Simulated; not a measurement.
The input, for the program:

```yaml
crystal:
  periodic: [false, false, false]
  atoms:
    - {symbol: Sb, position_ang: [0.000000, -0.016896, 0.000000]}
    - {symbol: H, position_ang: [0.000000, 1.020533, -1.335038]}
    - {symbol: H, position_ang: [0.000000, 1.020533, 1.335038]}
basis:
  gaussian: {orbitals: def2-SVP}
total_charge: 1
magnetization: {spin_polarized: false, initial_magnetization: 2}
correlation: {method: fic_mrcisd_q, electrons: outside_noble_gas}
```

```sh
$ dft run in.yaml --threads 1 --pin off --events-out ev --progress --plain --max-ram 2393MiB
```

Problem. How does this run end?

Solution. Refused. The input was made wrong on purpose (method needs an active space), so the run isn't a sound calculation of what was asked.
```
Error: this correlation method needs an active space: name one as the reference
```

The CCSD(T)/def2-SVP run behind this (3 atoms in its input) lasted 0.03 s of wall time on one thread of Arm Neoverse V1. The host was shared, so the time is rough. The program was a development build.
